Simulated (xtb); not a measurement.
# C2H5FOS (SMILES CC(F)[SH]=O) at GFN2-xTB

Aim: the energy difference between two shapes of C2H5FOS at GFN2-xTB, from 2 runs. 

Program for the calculation: xtb 6.7.1.

5 further runs of the same task are left out: 1 that didn't finish, 4 set aside as unsound or not needed.

### 1 The system as given

C2H5FOS: 10 atoms, total charge 0, spin state singlet. SMILES: `CC(F)[SH]=O`. The coordinates come from a GFN2-xTB relaxation. This is one conformer, not always the lowest.

Bond lengths: C1–C2 1.510 Å, C2–F3 1.369 Å, C2–S4 1.894 Å, S4–O5 1.459 Å, C1–H6 1.088 Å, C1–H7 1.088 Å, C1–H8 1.087 Å, C2–H9 1.095 Å, S4–H10 1.416 Å. Some angles: C1–C2–F3 111.6°, C1–C2–S4 109.2°, F3–C2–S4 107.5°, C2–S4–O5 104.4°, C1–C2–H9 113.0°, F3–C2–H9 107.9°, S4–C2–H9 107.5°, C2–C1–H6 109.9°, C2–C1–H7 110.8°, C2–C1–H8 108.7°.

### 2 Energy and forces at GFN2-xTB

Input file coord:

```
$coord
     -1.649315167051     -1.710391115399      0.321442413799  c
      0.851057057486     -0.343306545061      0.461716784030  c
      2.824101206947     -1.904787241839     -0.143108959418  f
      0.850206680730      2.350819299034     -1.894733898856  s
     -0.681113987099      4.308481077841     -0.700275810003  o
     -1.867975376931     -2.583028845228     -1.527144373094  h
     -1.766553775823     -3.170658080942      1.763983748293  h
     -3.160604737959     -0.349712716623      0.612705901387  h
      1.227263734377      0.462491571741      2.329427599304  h
      3.372934365322      2.940092596477     -1.224013405443  h
$end
```

Started as:

```sh
$ xtb coord --gfn2 --json --grad --parallel 1 > coord.out
```

The log of the run:

```text
* xtb version 6.7.1
[...]
          :  # basis functions                  31          :
[...]
          :  # electrons                        32          :
[...]
          :  Hamiltonian                  GFN2-xTB          :
[...]
          :  net charge                          0          :
          :  unpaired electrons                  0          :
[...]
   *** convergence criteria satisfied after 11 iterations ***
[...]
         ::                     SUMMARY                     ::
         :::::::::::::::::::::::::::::::::::::::::::::::::::::
         :: total energy             -18.836578422407 Eh    ::
         :: gradient norm              0.000486503759 Eh/a0 ::
         :: HOMO-LUMO gap              4.761154893407 eV    ::
         ::.................................................::
         :: SCC energy               -18.955666636669 Eh    ::
         :: -> isotropic ES            0.048894713891 Eh    ::
         :: -> anisotropic ES          0.003157166517 Eh    ::
         :: -> anisotropic XC         -0.001438763820 Eh    ::
         :: -> dispersion             -0.005411218598 Eh    ::
         :: repulsion energy           0.119088214262 Eh    ::
         :: add. restraining           0.000000000000 Eh    ::
         :: total charge               0.000000000000 e     ::
         :::::::::::::::::::::::::::::::::::::::::::::::::::::
[...]
        16        2.0000           -0.4087915             -11.1238 (HOMO)
        17                         -0.2338223              -6.3626 (LUMO)
[...]
     #   Z          covCN         q      C6AA      α(0)
     1   6 c        3.780    -0.123    22.880     6.814
     2   6 c        3.642     0.120    18.944     6.258
     3   9 f        0.798    -0.243    11.686     4.038
     4  16 s        2.774     0.371   126.838    18.955
     5   8 o        0.860    -0.465    23.033     6.435
     6   1 h        0.925     0.068     2.113     2.273
     7   1 h        0.925     0.070     2.088     2.260
     8   1 h        0.925     0.072     2.063     2.246
     9   1 h        0.924     0.068     2.102     2.267
    10   1 h        0.913     0.062     2.175     2.307
[...]
     #   Z sym  total        # sym  WBO       # sym  WBO       # sym  WBO
 ---------------------------------------------------------------------------
     1   6 c    3.987 --     2 c    1.017     6 h    0.982     8 h    0.978
                             7 h    0.975
     2   6 c    3.892 --     1 c    1.017     9 h    0.958     3 f    0.944
                             4 s    0.884
     3   9 f    1.031 --     2 c    0.944
     4  16 s    3.722 --     5 o    1.851    10 h    0.919     2 c    0.884
     5   8 o    2.013 --     4 s    1.851
     6   1 h    0.995 --     1 c    0.982
     7   1 h    0.995 --     1 c    0.975
     8   1 h    0.995 --     1 c    0.978
     9   1 h    0.995 --     2 c    0.958
    10   1 h    0.996 --     4 s    0.919
 ---------------------------------------------------------------------------
[...]
molecular dipole:
                 x           y           z       tot (Debye)
 q only:        0.069      -0.707      -0.179
   full:        0.137      -0.677       0.126       1.784
molecular quadrupole (traceless):
[...]
          | TOTAL ENERGY              -18.836578422407 Eh   |
          | GRADIENT NORM               0.000486503759 Eh/α |
          | HOMO-LUMO GAP               4.761154893407 eV   |
           -------------------------------------------------
[...]
```

Standard error:

```text
normal termination of xtb
```

It took 0.029 s on 1 thread of Intel Xeon 6975P-C (Granite Rapids), shared host.

### 3 The distorted shape: energy and one-electron properties at GFN2-xTB

Input file mol.json:

```json
{
 "schema_name": "qcschema_molecule",
 "schema_version": 2,
 "symbols": [
  "C",
  "C",
  "F",
  "S",
  "O",
  "H",
  "H",
  "H",
  "H",
  "H"
 ],
 "geometry": [
  -1.66690852,
  -1.69784522,
  0.32207358,
  0.84509308,
  -0.33266172,
  0.44389856,
  2.83415644,
  -1.92283035,
  -0.17173642,
  0.84111899,
  2.35983896,
  -1.92058346,
  -0.65510758,
  4.30484147,
  -0.67461711,
  -1.88324058,
  -2.60247413,
  -1.52059836,
  -1.791895,
  -3.19217072,
  1.75319719,
  -3.15040778,
  -0.36524627,
  0.6258017,
  1.24058063,
  0.47778135,
  2.31555323,
  3.38811265,
  2.94306703,
  -1.2389687
 ],
 "molecular_charge": 0,
 "molecular_multiplicity": 1
}
```

Started as:

```sh
$ xtb --vfukui --wbo -P 1 -- mol.json | tee run.log
```

The log of the run:

```text
* xtb version 6.7.1
[...]
          :  # basis functions                  31          :
[...]
          :  # electrons                        32          :
[...]
          :  Hamiltonian                  GFN2-xTB          :
[...]
          :  net charge                          0          :
          :  unpaired electrons                  0          :
[...]
   *** convergence criteria satisfied after 11 iterations ***
[...]
         ::                     SUMMARY                     ::
         :::::::::::::::::::::::::::::::::::::::::::::::::::::
         :: total energy             -18.835924874448 Eh    ::
         :: gradient norm              0.027009890577 Eh/a0 ::
         :: HOMO-LUMO gap              4.721674953828 eV    ::
         ::.................................................::
         :: SCC energy               -18.953872512639 Eh    ::
         :: -> isotropic ES            0.049205563237 Eh    ::
         :: -> anisotropic ES          0.003010686774 Eh    ::
         :: -> anisotropic XC         -0.001113087570 Eh    ::
         :: -> dispersion             -0.005409544933 Eh    ::
         :: repulsion energy           0.117947638191 Eh    ::
         :: add. restraining           0.000000000000 Eh    ::
         :: total charge               0.000000000000 e     ::
         :::::::::::::::::::::::::::::::::::::::::::::::::::::
[...]
        16        2.0000           -0.4096656             -11.1476 (HOMO)
        17                         -0.2361473              -6.4259 (LUMO)
[...]
     #   Z          covCN         q      C6AA      α(0)
     1   6 C        3.777    -0.123    22.874     6.814
     2   6 C        3.640     0.117    19.009     6.270
     3   9 F        0.795    -0.248    11.747     4.049
     4  16 S        2.766     0.383   126.420    18.924
     5   8 O        0.860    -0.466    23.048     6.437
     6   1 H        0.924     0.067     2.124     2.279
     7   1 H        0.924     0.068     2.107     2.270
     8   1 H        0.927     0.075     2.031     2.229
     9   1 H        0.923     0.071     2.075     2.253
    10   1 H        0.910     0.057     2.234     2.338
[...]
     #   Z sym  total        # sym  WBO       # sym  WBO       # sym  WBO
 ---------------------------------------------------------------------------
     1   6 C    3.987 --     2 C    1.018     6 H    0.982     8 H    0.978
                             7 H    0.975
     2   6 C    3.890 --     1 C    1.018     9 H    0.958     3 F    0.938
                             4 S    0.887
     3   9 F    1.022 --     2 C    0.938
     4  16 S    3.724 --     5 O    1.852    10 H    0.918     2 C    0.887
     5   8 O    2.015 --     4 S    1.852
     6   1 H    0.996 --     1 C    0.982
     7   1 H    0.995 --     1 C    0.975
     8   1 H    0.994 --     1 C    0.978
     9   1 H    0.995 --     2 C    0.958
    10   1 H    0.997 --     4 S    0.918
 ---------------------------------------------------------------------------
[...]
molecular dipole:
                 x           y           z       tot (Debye)
 q only:        0.025      -0.672      -0.207
   full:        0.085      -0.650       0.085       1.681
molecular quadrupole (traceless):
[...]
          | TOTAL ENERGY              -18.835924874448 Eh   |
          | GRADIENT NORM               0.027009890577 Eh/α |
          | HOMO-LUMO GAP               4.721674953828 eV   |
           -------------------------------------------------
[...]
```

Standard error:

```text
normal termination of xtb
```

It took 0.038 s on 1 thread of Intel Xeon 6975P-C (Granite Rapids), shared host.

Atomic charges (e):

```
atom  Mulliken
  C1    -0.123
  C2    +0.117
  F3    -0.248
  S4    +0.383
  O5    -0.466
  H6    +0.067
  H7    +0.068
  H8    +0.075
  H9    +0.071
 H10    +0.057
```

### 4 What came out

Level: GFN2-xTB.

| quantity | value |
| --- | --- |
| first shape: total energy | -18.83658 Eh |
| first shape: dipole moment | 1.78 D |
| first shape: HOMO energy | -11.12 eV |
| first shape: LUMO energy | -6.36 eV |
| first shape: HOMO–LUMO gap | 4.76 eV |
| first shape: dispersion energy | -14.21 kJ/mol |
| first shape: largest force on an atom | 0.017 eV/Å |
| first shape: mean polarisability (D4 model) | 53.9 bohr³ |
| distorted shape: total energy | -18.83592 Eh |
| distorted shape: dipole moment | 1.68 D |
| distorted shape: HOMO energy | -11.15 eV |
| distorted shape: LUMO energy | -6.43 eV |
| distorted shape: HOMO–LUMO gap | 4.72 eV |
| distorted shape: dispersion energy | -14.20 kJ/mol |
| distorted shape: mean polarisability (D4 model) | 53.9 bohr³ |
| energy change with the atoms displaced | 0.018 eV |

With the atoms displaced the energy rises by 0.02 eV (0.4 kcal/mol). Mulliken charges (first shape) run from -0.47 on O5 to +0.37 on S4.
